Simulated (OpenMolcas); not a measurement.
# the pair P2H3···H at 6 levels

Aim: a comparison of 6 runs (B3LYP/STO-3G, PBE/STO-3G, SVWN5/STO-3G, UB3LYP/STO-3G, r2SCAN/STO-3G, MP2/STO-3G) of the pair P2H3···H. 

Program for the calculation: OpenMolcas 26.06.

2 further runs of the same task are left out: 1 for a known fault of the program, 1 set aside as unsound or not needed.

## (1) The structure to begin with

P2H4 has 6 atoms, charge 0, and is taken as a singlet. The P2–H6 distance was set to 2.095 Å, away from the relaxed value.

Bond lengths: P1–P2 2.153 Å, P1–H3 1.396 Å, P1–H4 1.395 Å, P2–H5 1.396 Å. Angles: P1–P2–H5 94.0°, P2–P1–H3 93.7°, P2–P1–H4 93.8°, H3–P1–H4 92.1°. A long bond or contact: P2–H6 2.095 Å.

## (2) The energy at B3LYP/STO-3G (run 1)

Contents of mol.xyz:

```xyz
6

P     -0.361376    -0.863035    -0.936274
P      0.205314    -0.515095     1.111956
H     -1.716296    -0.623855    -0.697184
H     -0.519996    -2.237705    -0.756844
H      1.560994    -0.750285     0.878676
H      0.440080     1.549300     0.844850
```

Contents of test.input:

```
&GATEWAY
 BasLib=$CurrDir
 Coord=mol.xyz
 Basis=STO-3G
 Group=NoSym

&SEWARD
 GridInput
 Grid=UltraFine
 End of Grid

&SCF
 KSDFT=B3LYP
 Thresholds=1e-10 1e-07 1e-07 1e-05
 PrOrbitals=1 1
```

The basis set STO-3G is read from a file made from the Basis Set Exchange's data (not shown).

Started as:

```sh
$ export MOLCAS_MEM=1860
$ pymolcas test.input > test.log
```

What it wrote:

```text
--- Start Module: gateway ---
[...]
--- Stop Module: gateway /rc=_RC_ALL_IS_WELL_ ---
--- Start Module: seward ---
[...]
      Basis functions           22
--- Stop Module: seward /rc=_RC_ALL_IS_WELL_ ---
--- Start Module: scf ---
[...]
       Convergence after  12 Iterations
[...]
::    Total KS-DFT energy                            -677.2681183009
[...]
      Total spin, S                                     0.0000000000
[...]
      Total electronic charge=   34.000000
      Total            charge=   -0.000000
[...]
      Dipole Moment (debye):
      Origin of the operator (angstrom)=   -0.0769   -0.6785    0.0866
                   X= -1.0280E-01               Y= -9.6514E-01               Z= -1.6049E-02           Total=  9.7073E-01
      Quadrupole Moment (debye*angstrom):
[...]
--- Stop Module: scf /rc=_RC_ALL_IS_WELL_ ---
[...]
```

Run time: 5.4 s. Hardware: 1 thread of Arm Neoverse V1, shared host; peak memory 0.37 GiB.

## (3) The energy at PBE/STO-3G (run 2)

mol.xyz is that of step 2.

Contents of test.inp:

```
&GATEWAY
 BasLib
 $CurrDir
 Coord
 mol.xyz
 Basis
 STO-3G
 Group
 NoSym

&SEWARD
 GridInput
 Grid=UltraFine
 End of Grid

&SCF
 KSDFT
 PBE
 Thresholds
 1e-10 1e-07 1e-07 1e-05
 PrOrbitals
 1 1
```

The basis set STO-3G is read from a file made from the Basis Set Exchange's data (not shown).

Started as:

```sh
$ export MOLCAS_MEM=1860
$ pymolcas test.inp > test.log
```

What it wrote:

```text
--- Start Module: gateway ---
[...]
--- Stop Module: gateway /rc=_RC_ALL_IS_WELL_ ---
--- Start Module: seward ---
[...]
      Basis functions           22
--- Stop Module: seward /rc=_RC_ALL_IS_WELL_ ---
--- Start Module: scf ---
[...]
       Convergence after  13 Iterations
[...]
::    Total KS-DFT energy                            -676.9146234593
[...]
      Total spin, S                                     0.0000000000
[...]
      Total electronic charge=   34.000000
      Total            charge=   -0.000000
[...]
      Dipole Moment (debye):
      Origin of the operator (angstrom)=   -0.0769   -0.6785    0.0866
                   X= -1.1336E-01               Y= -9.4873E-01               Z= -1.9453E-02           Total=  9.5568E-01
      Quadrupole Moment (debye*angstrom):
[...]
--- Stop Module: scf /rc=_RC_ALL_IS_WELL_ ---
[...]
```

Wall time 5.4 s (1 thread of Arm Neoverse V1, shared host); peak memory 0.37 GiB.

Run 3 isn't shown in full; the table further down has it.

## (4) A single-point energy at UB3LYP/STO-3G (run 4)

mol.xyz is that of step 3.

Contents of test.inp:

```
&gateway
  baslib = $CurrDir
  coord = mol.xyz
  basis = STO-3G
  group = NoSym

&seward
  gridinput
  Grid=UltraFine
  End of Grid

&scf
  uhf
  ksdft = B3LYP
  thresholds = 1e-10 1e-07 1e-07 1e-05
  scramble = 0.25
  prorbitals = 1 1
```

The basis set STO-3G is read from a file made from the Basis Set Exchange's data (not shown).

Started as:

```sh
$ export MOLCAS_MEM=1860
$ pymolcas test.inp > test.log
```

What it wrote:

```text
--- Start Module: gateway ---
[...]
--- Stop Module: gateway /rc=_RC_ALL_IS_WELL_ ---
--- Start Module: seward ---
[...]
      Basis functions           22
--- Stop Module: seward /rc=_RC_ALL_IS_WELL_ ---
--- Start Module: scf ---
[...]
       Convergence after  19 Iterations
[...]
::    Total KS-DFT energy                            -677.2681183009
[...]
      Total spin, S                                    -0.0000000000
[...]
      Total electronic charge=   34.000000
      Total            charge=   -0.000000
[...]
      Dipole Moment (debye):
      Origin of the operator (angstrom)=   -0.0769   -0.6785    0.0866
                   X= -1.0280E-01               Y= -9.6514E-01               Z= -1.6050E-02           Total=  9.7073E-01
      Quadrupole Moment (debye*angstrom):
[...]
--- Stop Module: scf /rc=_RC_ALL_IS_WELL_ ---
[...]
```

Wall time 11 s (1 thread of Arm Neoverse V1, shared host); peak memory 0.37 GiB.

Run 5 isn't shown in full; the table further down has it.

## (5) A single-point energy at MP2/STO-3G (run 6)

mol.xyz is that of step 4.

Contents of test.input:

```
&gateway
baslib = $CurrDir
coord = mol.xyz
basis = STO-3G
group = NoSym
&seward
&scf
thresholds = 1e-10 1e-07 1e-07 1e-05
prorbitals = 1 1
&mbpt2
frozen = 10
```

The basis set STO-3G is read from a file made from the Basis Set Exchange's data (not shown).

Started as:

```sh
$ export MOLCAS_MEM=1860
$ pymolcas test.input > test.log
```

What it wrote:

```text
--- Start Module: gateway ---
[...]
--- Stop Module: gateway /rc=_RC_ALL_IS_WELL_ ---
[...]
      Basis functions           22
[...]
--- Start Module: scf ---
[...]
       Convergence after  12 Iterations
[...]
::    Total SCF energy                               -676.0027041948
[...]
      Total spin, S                                     0.0000000000
[...]
      Total electronic charge=   34.000000
      Total            charge=   -0.000000
[...]
      Dipole Moment (debye):
      Origin of the operator (angstrom)=   -0.0769   -0.6785    0.0866
                   X= -8.5430E-02               Y= -1.0255E+00               Z= -3.2404E-02           Total=  1.0296E+00
      Quadrupole Moment (debye*angstrom):
[...]
--- Stop Module: scf /rc=_RC_ALL_IS_WELL_ ---
--- Start Module: mbpt2 ---
[...]
WARNING!
Default frozen orbitals as non valence orbitals is overwritten by user input.
Default values:  10
[...]
       Reference weight ( Cref**2 )         =        0.93422
::    Total MBPT2 energy                             -676.1020689858
[...]
      Total MBPT2 calculations                           0.04      0.04
--- Stop Module: mbpt2 /rc=_RC_ALL_IS_WELL_ ---
[...]
```

It took 1.7 s on 1 thread of Arm Neoverse V1, shared host; peak memory 0.37 GiB.

## (6) Overview of the runs

| run | level | scramble | integration grid | energy (Eh) | dipole moment (D) of the reference | HOMO energy (eV) | LUMO energy (eV) | wall time |
| --- | --- | --- | --- | --- | --- | --- | --- | --- |
| 1 | B3LYP/STO-3G | – | UltraFine | -677.268118 | 0.97 | -3.57 | 1.76 | 5.4 s |
| 2 | PBE/STO-3G | – | UltraFine | -676.914623 | 0.96 | -2.55 | 1.08 | 5.4 s |
| 3 | SVWN5/STO-3G | – | UltraFine | -674.633319 | 0.85 | -2.34 | 1.27 | 4.5 s |
| 4 | UB3LYP/STO-3G | 0.25 | UltraFine | -677.268118 | 0.97 | -3.57 | 1.76 | 11 s |
| 5 | r2SCAN/STO-3G | – | UltraFine | -677.221977 | 0.99 | -2.83 | 1.14 | 6.3 s |
| 6 | MP2/STO-3G | – | – | -676.102069 | 1.03 | -6.40 | 6.10 | 1.7 s |

## (7) Results

| quantity | value |
| --- | --- |
| run 6: total energy | -676.10207 Eh |
| run 6: dipole moment (mean-field density) | 1.03 D |
| run 6: HOMO energy (Hartree–Fock orbitals) | -6.40 eV |
| run 6: LUMO energy (Hartree–Fock orbitals) | 6.10 eV |
| run 6: HOMO–LUMO gap (Hartree–Fock orbitals) | 12.51 eV |
| run 6: correlation energy (10 core orbitals frozen) | -99.4 mEh |

In words: Over runs 1, 2, 3, 4, 5 the dipole moment (its size) runs from 0.85 D (SVWN5/STO-3G) to 0.99 D (r2SCAN/STO-3G). Over runs 1, 2, 3, 4, 5 the HOMO–LUMO gap runs from 3.60 eV (SVWN5/STO-3G) to 5.33 eV (B3LYP/STO-3G). Totals of different functionals can't be ranked against each other. In runs 1, 2, 3, 4, 5, 6 the basis is minimal, so the values are rough. All runs together took 34 s, the longest 11 s.
